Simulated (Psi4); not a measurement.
# BH2ClO (SMILES OBCl): BP86/cc-pVDZ (ints tolerance 1e-12, sweep point 6)

What is the vertical electron affinity of BH2ClO at BP86/cc-pVDZ (ints tolerance 1e-12, sweep point 6)? 

Program for the calculation: Psi4 1.11.

4 further runs of the same task are left out: 4 set aside as unsound or not needed. Runs told in other sessions of the task aren't counted.

**1. The system as given**

The species is BH2ClO (5 atoms), meant as a singlet with charge 0. As SMILES, `OBCl`. The shape is that of a PBE0-D4/def2-TZVP optimisation. This is one conformer, not always the lowest.

Bond lengths: O1–B2 1.340 Å, B2–Cl3 1.766 Å, O1–H4 0.963 Å, B2–H5 1.189 Å. Angles: O1–B2–Cl3 121.0°, O1–B2–H5 119.8°, Cl3–B2–H5 119.2°, B2–O1–H4 113.9°.

**2. A single-point energy at BP86/cc-pVDZ (ints tolerance 1e-12, sweep point 6)**

File job.inp:

```
memory 1600 MB

molecule {
  O     -1.63140056    -1.16898458    -0.00548021
  B      0.71620620    -0.25927042     0.26059323
  Cl     1.49023802     2.82703028    -0.74700874
  H     -2.79244829     0.00226767    -0.77422079
  H      2.31170197    -1.54031576     1.18788184
  units bohr
  symmetry c1
}

set reference rks
set puream true
set scf_type direct
set dft_radial_points 99
set dft_spherical_points 590
set ints_tolerance 1e-12
set maxiter 60

result, w = energy('bp86/cc-pVDZ', return_wfn=True)
```

Started as:

```
$ psi4 -i job.inp -o job.out -n 1
```

job.out:

```text
[...]
  Running in c1 symmetry.
[...]
  Nuclear repulsion =   84.721670250700868
[...]
  Multiplicity = 1
[...]
  Nalpha       = 16
  Nbeta        = 16
[...]
    Number of basis functions: 56
[...]
   @DF-RKS iter   1:  -561.41159368758633   -1.20904e-01   1.21439e-02 ADIIS/DIIS
[...]
   @RKS iter  11:  -561.61252243394597   -5.72355e-08   8.54666e-07 DIIS
[...]
    Orbital Energies [Eh]
    ---------------------
    Doubly Occupied:
       1A   -100.735880     2A    -18.831162     3A     -9.186048
       4A     -7.007091     5A     -7.001681     6A     -6.999825
       7A     -6.594615     8A     -0.973748     9A     -0.763854
      10A     -0.538811    11A     -0.427922    12A     -0.388609
      13A     -0.354718    14A     -0.312491    15A     -0.293706
      16A     -0.279581
[...]
  @RKS Final Energy:  -561.61252243394597
   => Energetics <=
    Nuclear Repulsion Energy =             84.7216702507008677
    One-Electron Energy =                -941.5964215999824773
    Two-Electron Energy =                 336.9902224441684666
    DFT Exchange-Correlation Energy =     -41.7279935288328261
    Empirical Dispersion Energy =           0.0000000000000000
    VV10 Nonlocal Energy =                  0.0000000000000000
    Total Energy =                       -561.6125224339459692
[...]
 Multipole Moments:
 ------------------------------------------------------------------------------------
     Multipole            Electronic (a.u.)      Nuclear  (a.u.)        Total (a.u.)
 ------------------------------------------------------------------------------------
 L = 1.  Multiply by 2.5417464519 to convert [e a0] to [Debye]
 Dipole X            :          0.8104051           -1.3289311           -0.5185260
 Dipole Y            :          2.0487674           -2.0113007            0.0374666
 Dipole Z            :         -0.5900045            0.4375798           -0.1524247
 Magnitude           :                                                    0.5417621
[...]
```

It took 9.6 s on 1 thread of AMD EPYC 7B13 (Zen 3), shared host; peak memory 0.72 GiB.

**3. The doublet anion**

File calc.dat:

```
memory 1600 MB

molecule m {
  -1 2
  O     -1.63140056    -1.16898458    -0.00548021
  B      0.71620620    -0.25927042     0.26059323
  Cl     1.49023802     2.82703028    -0.74700874
  H     -2.79244829     0.00226767    -0.77422079
  H      2.31170197    -1.54031576     1.18788184
  units bohr
  symmetry c1
}

set globals {
  reference uks
  puream true
  scf_type direct
  dft_radial_points 99
  dft_spherical_points 590
  ints_tolerance 1e-12
  maxiter 100
}

energy("bp86/cc-pVDZ")
print_variables()
```

Started as:

```
$ psi4 -i calc.dat -o calc.out -n 1
```

calc.out:

```text
[...]
  Running in c1 symmetry.
[...]
  Nuclear repulsion =   84.721670250700868
[...]
  Multiplicity = 2
[...]
  Nalpha       = 17
  Nbeta        = 16
[...]
    Number of basis functions: 56
[...]
   @DF-UKS iter   1:  -561.14658023982395    1.44110e-01   1.54514e-02 DIIS/ADIIS
[...]
   @UKS iter  12:  -561.53557523660993   -9.55844e-08   7.92006e-07 DIIS
[...]
   @S^2 Observed:                7.524834065E-01
[...]
    Orbital Energies [Eh]
    ---------------------
    Alpha Occupied:
       1A   -100.488236     2A    -18.546874     3A     -8.936901
       4A     -6.757528     5A     -6.752287     6A     -6.751940
       7A     -6.278095     8A     -0.701256     9A     -0.513737
      10A     -0.270840    11A     -0.174168    12A     -0.124260
      13A     -0.094266    14A     -0.054737    15A     -0.044496
      16A     -0.037613    17A      0.199110
    Alpha Virtual:
      18A      0.235143    19A      0.303685    20A      0.358477
      21A      0.396598    22A      0.464589    23A      0.477491
      24A      0.509144    25A      0.638704    26A      0.663107
[...]
  @UKS Final Energy:  -561.53557523660993
   => Energetics <=
    Nuclear Repulsion Energy =             84.7216702507008677
    One-Electron Energy =                -949.8336489473178972
    Two-Electron Energy =                 345.6069397990479501
    DFT Exchange-Correlation Energy =     -42.0305363390408502
    Empirical Dispersion Energy =           0.0000000000000000
    VV10 Nonlocal Energy =                  0.0000000000000000
    Total Energy =                       -561.5355752366099296
  UHF NO Occupations:
  HONO-2 :   15  A 1.9998090
  HONO-1 :   16  A 1.9990958
[...]
 Multipole Moments:
 ------------------------------------------------------------------------------------
     Multipole            Electronic (a.u.)      Nuclear  (a.u.)        Total (a.u.)
 ------------------------------------------------------------------------------------
 L = 1.  Multiply by 2.5417464519 to convert [e a0] to [Debye]
 Dipole X            :          0.6354550           -1.3289311           -0.6934761
 Dipole Y            :          3.0332652           -2.0113007            1.0219645
 Dipole Z            :         -1.0235757            0.4375798           -0.5859959
 Magnitude           :                                                    1.3670083
[...]
```

Run time: 14 s. Hardware: 1 thread of AMD EPYC 7B13 (Zen 3), shared host; peak memory 0.72 GiB.

**4. Summary of results**

Level: BP86/cc-pVDZ (ints tolerance 1e-12, sweep point 6).

| quantity | value |
| --- | --- |
| singlet BH2ClO: total energy | -561.61252 Eh |
| singlet BH2ClO: dipole moment | 1.38 D |
| singlet BH2ClO: HOMO energy | -7.61 eV |
| singlet BH2ClO: LUMO energy | -1.16 eV |
| singlet BH2ClO: HOMO–LUMO gap | 6.45 eV |
| doublet anion: total energy | -561.53558 Eh |
| doublet anion: HOMO energy (highest over α and β) | 5.42 eV |
| doublet anion: LUMO energy (lowest over α and β) | 6.40 eV |
| doublet anion: ⟨S²⟩ | 0.752 |
| vertical electron affinity (to the doublet anion) | -2.094 eV |

The anion lies 2.09 eV (202 kJ/mol) above the neutral: the electron isn't bound at this level, and such a value depends on the basis. Without diffuse functions anions come out too high. The HOMO (doublet anion) lies at positive energy, 5.42 eV, from the functional's self-interaction, a short basis or an electron that isn't bound; only total energies against the neutral tell.
